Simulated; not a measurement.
in.yaml

```yaml
crystal:
  periodic: [false, false, false]
  atoms:
    - {symbol: Al, position_ang: [0.000000, 0.050000, 1.679000]}
    - {symbol: O, position_ang: [0.000000, 0.000000, 1.629000]}
basis:
  gaussian: {orbitals: 6-31G}
magnetization: {spin_polarized: false, initial_magnetization: 3}
correlation: {method: ccsdt, electrons: all}
scf: {lower_state_search: light}
output: {forces: true}
```

```sh
$ dft run in.yaml --threads 1 --pin off --events-out ev --progress --plain --max-ram 2393MiB
```

(1) One thing in this input was set wrong on purpose, beside settings that are merely unusual. What is the gravest fault, and what does the program do?

Answers

(1) Atoms on top of each other. How the run ends: converged.
```
356 factors; integrals over basis functions are off by at most 2.7e-8 eV
mean field evaluation 1: about 5553.9244 eV, gradient 1.5e2 eV
mean field evaluation 2: about 5551.0982 eV, gradient 1.5e2 eV
mean field evaluation 4: about 5537.1460 eV, gradient 1.8e0 eV
mean field evaluation 8: about 5537.1405 eV, gradient 8.2e-7 eV
mean field evaluation 16: about 5537.1405 eV, gradient 1.2e-6 eV
mean field evaluation 32: about 5538.3479 eV, gradient 6.2e-5 eV
mean field evaluation 64: about 5551.0984 eV, gradient 1.5e2 eV
mean field evaluation 96: about 5540.6465 eV, gradient 6.4e-1 eV
a density is far from that of the atoms, so the factors are made again for it
383 factors; integrals over basis functions are off by at most 1.5e-8 eV
mean field evaluation 128: about 5537.1405 eV, gradient 8.4e-5 eV
mean field evaluation 160: about 5537.3636 eV, gradient 3.1e0 eV
mean field evaluation 192: about 5538.3616 eV, gradient 2.2e0 eV
mean field evaluation 224: about 5540.6122 eV, gradient 1.9e0 eV
mean field 5537.14046857 eV, 203.4861590112 hartree, gradient 5.4e-6 eV, S^2 3.750000; 7 other end points of the search recorded, 0 dependent functions left out
mean field evaluation 256: about 5539.3346 eV, gradient 1.2e1 eV
determinant 5537.14046857 eV, 203.4861590112 hartree, with singles and doubles 5535.85646415 eV, 203.4389727192 hartree
determinant 5538.34794874 eV, 203.5305330893 hartree, with singles and doubles 5537.07400010 eV, 203.4837163401 hartree
reference 5537.14046857 eV, 203.4861590112 hartree; 12, 9 occupied and 10, 13 virtual orbitals, 383 factors
second order -1.18556694 eV of doubles, -0.00246912 eV of singles
cycle   1  -1.26453865 eV  change   -7.6e-2 eV  update   1.6e-2
cycle   2  -1.29058216 eV  change   -2.6e-2 eV  update   5.2e-3
cycle   3  -1.29094028 eV  change   -3.6e-4 eV  update   1.2e-3
cycle   4  -1.29048357 eV  change    4.6e-4 eV  update   2.4e-4
cycle   5  -1.29046815 eV  change    1.5e-5 eV  update   5.1e-5
cycle   6  -1.29047312 eV  change   -5.0e-6 eV  update   1.4e-5
cycle   7  -1.29047350 eV  change   -3.7e-7 eV  update   3.0e-6
cycle   8  -1.29047314 eV  change    3.6e-7 eV  update   7.2e-7
cycle   9  -1.29047315 eV  change   -1.3e-8 eV  update   2.1e-7
the calculation of the forces begins
Total energy: 5535.84999542 eV, 203.4387349977 hartree
Atom 0 at     0.000000     0.050000     1.679000 Å, force    -0.000000 192977.340363 192977.340363 eV/Å
Atom 1 at     0.000000     0.000000     1.629000 Å, force    -0.000000 -192977.340363 -192977.340363 eV/Å
Dipole moment:     0.000000    -0.149524    -0.149524 e Å
```

The CCSDT/6-31G run behind this (2 atoms in its input) took 13 s (wall time) on one thread of Arm Neoverse V2. The host was shared, and the program was a development build.
